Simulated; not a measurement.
fcc Pt, treated with HSE06 (plane waves, PAW).

An unreconstructed slab of the (110) face, with its geometry taken from r²SCAN and not relaxed further under HSE06 (forces of up to 0.27 eV/Å remain), has 8 atoms, two equal faces of 10.987 Å² each and an energy of -100198.2104 eV. A bulk cell of 2 atoms with the same orientation and in-plane k mesh has -25050.2455 eV. Energies are extrapolated to zero smearing.

Numerical settings: plane-wave cutoff 500 eV, 6×10×1 k mesh (along the axes of the cell as run), Fermi–Dirac smearing 0.1 eV, scalar-relativistic PAW data made under PBE.

Worked out: γ = (E_slab − N E_bulk per atom)/2A = [-100198.2104 − 8 × (-25050.2455/2)]/(2 × 10.987) = 0.1261 eV/Å². With 16.022 J/m² per eV/Å² this is 2.02 J/m², or 1.39 eV per surface cell and face.

Note: exact exchange on metals is sensitive to the k mesh and can open a false gap; the run warned that its exchange threshold was loose for the stress.
